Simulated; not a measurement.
Rock-salt YN, treated with r²SCAN (plane waves, PAW).

Settings: plane-wave cutoff 600 eV, 12×12×12 k mesh, scalar-relativistic PAW data made under PBE.

The cell has the measured lattice: a = b = c = 4.877 Å, α = β = γ = 90.00°.

Task: Estimate the Voigt–Reuss–Hill shear modulus (Hill average), Voigt–Reuss–Hill bulk modulus and Young modulus that the calculation returns.

Result: 
- Voigt–Reuss–Hill shear modulus (Hill average) = 132 GPa
- Voigt–Reuss–Hill bulk modulus = 178 GPa
- Young modulus = 318 GPa

Note: the cell isn't this level's own, so it is under some stress, which shifts stiffness and frequencies.

Elastic constants are with the ions relaxed.

The computed numbers hold no vibrational or temperature effects.
